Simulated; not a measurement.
Debugging a rigid torsion scan of C3H4ClN, SMILES CN1C=C1Cl (unnamed code's Python interface).

The script, `torsion.py`:
```python
"""Energy of C3H4ClN as one group turns about a bond."""

import dft
from ase import Atoms

atoms = Atoms(["C", "N", "C", "C", "Cl", "H", "H", "H", "H"], positions=[
    (-0.4446, -0.4798, -0.8754),
    (0.5743, -0.5964, 0.0766),
    (0.4032, -0.3215, 1.3868),
    (1.3377, 0.4403, 0.6719),
    (0.9591, 2.0535, 0.2935),
    (-1.2632, 0.2926, -0.5671),
    (-0.0621, -0.1, -1.8452),
    (-0.9419, -1.3849, -1.056),
    (-0.1446, -0.4798, -0.8754),
])

# start the scan from a relaxed geometry
first = (
    dft.Crystal.molecule_from_ase(atoms).calculation()
    .basis(gaussian="6-31G*")
    .functional("B3LYP")
    .relax(force_tolerance=0.02, max_steps=30)
)
atoms.positions = first.run(threads=1, pin="off").report["positions_ang"]

start = atoms.get_dihedral(2, 1, 0, 5)
energies = {}
for turn in range(0, 121, 15):
    turned = atoms.copy()
    turned.set_dihedral(2, 1, 0, 5, start + turn, indices=[0, 5, 6, 7])
    setup = (
        dft.Crystal.molecule_from_ase(turned).calculation()
        .basis(gaussian="6-31G*")
        .functional("B3LYP")
    )
    energies[round((start + turn) % 360)] = setup.run(threads=1, pin="off").report["free_energy_ev"]
floor = min(energies.values())
print("dihedral C2-N1-C0-H5 (deg)   E - E(min) (kcal/mol)")
for angle, e in sorted(energies.items()):
    print(f"{angle:8d} {23.060548 * (e - floor):14.3f}  " + "#" * int(30 * (e - floor) / max(max(energies.values()) - floor, 1e-9)))
```

```console
$ python torsion.py
Traceback (most recent call last):
  File "torsion.py", line 25, in <module>
    atoms.positions = first.run(threads=1, pin="off").report["positions_ang"]
                      ~~~~~~~~~^^^^^^^^^^^^^^^^^^^^^^
  ...
dft.NonConvergedError: geometry relaxation did not converge after 30 steps: max|allowed force component| = 6.09e-2 eV/Å (threshold 2.0e-2). Raise `relax.max_steps` over both its present limit and 30, loosen `relax.f_tol`, or start from a geometry closer to equilibrium. Where this run's directory can be resumed (`checkpoint.write`), a resume goes on for up to `relax.max_steps` more
$ echo $?
1
```
(Library frames cut from the traceback.)

Find the fault and give the corrected script.

The fault: two atoms almost overlap. The change:

```diff
--- before
+++ after
@@ -14,3 +14,3 @@
     (-0.9419, -1.3849, -1.056),
-    (-0.1446, -0.4798, -0.8754),
+    (-0.474, 0.0498, 1.8978),
 ])
@@ -22,3 +22,3 @@
     .functional("B3LYP")
-    .relax(force_tolerance=0.02, max_steps=30)
+    .relax(force_tolerance=0.02, max_steps=80)
 )
```

The mended script runs so:

Output of `python torsion.py`:
```text
dihedral C2-N1-C0-H5 (deg)   E - E(min) (kcal/mol)
      25          0.000
      40          0.310  ###
      55          1.074  #############
      70          1.891  ########################
      85          2.335  ##############################
     100          2.200  ############################
     115          1.636  #####################
     130          1.065  #############
     145          0.909  ###########
```

Caveats:
- The scan is rigid and the energies are electronic, in a modest basis. With rigid groups the curve can differ much from the relaxed path, the start wasn't checked as a minimum of this torsion, and equivalent turns needn't return to the same energy.
- b3lyp holds the VWN-RPA fit, as in Gaussian; the form of ORCA and Turbomole is b3lyp5.
- The whole script took 100 s on 1 thread of Arm Neoverse V1, with other jobs on the host, peak memory 0.25 GiB.
